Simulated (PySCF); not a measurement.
Several molecules and their computed UV-vis stick spectra, shuffled. Method used: PySCF 2.14.0, density-fitted response routines, TDDFT wB97X-D/def2-SVPD, vertical, gas phase, core orbitals frozen in the response. Geometries: GFN2-xTB; one conformer of each isolated species. Triplets are in the Tamm–Dancoff approximation.

A. `O=P1(P)C=CCC=C1`
B. `O=C1O[SiH2]OC1=O`
C. `C#C[SiH2]C[SiH2]F`
D. `O=Cc1ccccc1`
E. `C=N[C@@H]1[C@@H](F)[C@H]1S`

Lowest singlet levels (six at most, fewer where fewer were computed) with oscillator strengths:

1. 5.54 eV (f 0.067); 5.71 eV (f 0.002); 6.11 eV (f 0.030); 6.19 eV (f 0.004); 6.38 eV (f 0.006); 6.47 eV (f 0.081); T1 4.26 eV
2. 4.38 eV (f 0.000); 5.29 eV (f 0.000); 7.27 eV (f 0.048); 7.28 eV (f 0.183); 7.49 eV (f 0.005); 7.78 eV (f 0.011); T1 3.85 eV
3. 5.11 eV (f 0.002); 5.64 eV (f 0.010); 6.27 eV (f 0.144); 6.32 eV (f 0.126); 7.11 eV (f 0.041); 7.21 eV (f 0.131); T1 4.36 eV
4. 6.20 eV (f 0.000); 6.44 eV (f 0.003); 6.44 eV (f 0.002); 7.83 eV (f 0.046); 8.07 eV (f 0.069); 8.12 eV (f 0.179); T1 5.18 eV
5. 3.88 eV (f 0.000); 5.05 eV (f 0.020); 5.46 eV (f 0.262); 6.67 eV (f 0.262); 6.67 eV (f 0.002); 6.86 eV (f 0.474); T1 3.40 eV

Task: Match each spectrum to its molecule.

Result: 1 = A, 2 = B, 3 = E, 4 = C, 5 = D.
- A: S1 at 5.54 eV, HOMO→LUMO (88%); Löwdin shares by element: HOMO phosphorus 48%, oxygen 29%, carbon 7% or more (atoms not listed hold the other 16%); LUMO carbon 44% or more, phosphorus 12% or more (atoms not listed hold the other 44%); HOMO -9.12 and LUMO 0.53 eV.
- B: S1 at 4.38 eV, HOMO→LUMO (97%); Löwdin shares by element: HOMO oxygen 63% or more, carbon 21% (atoms not listed hold the other 16%); LUMO carbon 44%, oxygen 38% or more (atoms not listed hold the other 18%); HOMO -10.50 and LUMO -0.47 eV; point group C2v, 2 of its 6 listed states under f = 0.0005.
- C: S1 at 6.20 eV, HOMO-1→LUMO (44%), HOMO→LUMO+1 (20%), HOMO→LUMO+2 (11%); Löwdin shares by element: HOMO carbon 77%, silicon 8% or more; LUMO carbon 50%, silicon 20% or more (atoms not listed hold the other 29%); HOMO -10.15 and LUMO 1.53 eV.
- D: S1 at 3.88 eV, HOMO-1→LUMO (89%), HOMO-1→LUMO+3 (10%); Löwdin shares by element: HOMO (one of a set within 0.03 eV) carbon 73% or more (atoms not listed hold the other 27%); LUMO carbon 46% or more, oxygen 19% (atoms not listed hold the other 35%); HOMO -9.56 and LUMO -0.25 eV; point group Cs, 1 of its 6 listed states under f = 0.0005.
- E: S1 at 5.11 eV, HOMO-1→LUMO (88%); Löwdin shares by element: HOMO sulfur 60%, carbon 21% or more, hydrogen 5% or more; LUMO carbon 38% or more, nitrogen 34%, hydrogen 14% or more; HOMO -8.67 and LUMO 1.13 eV.

Cost: 5 timed runs behind this (TDDFT wB97X-D/def2-SVPD; inputs of 9 to 16 atoms) took 24 to 58 s of wall time each (median 48 s), on one thread of Arm Neoverse N1 or Intel Xeon Platinum 8488C (where recorded). Some hosts were shared, so the times are rough.
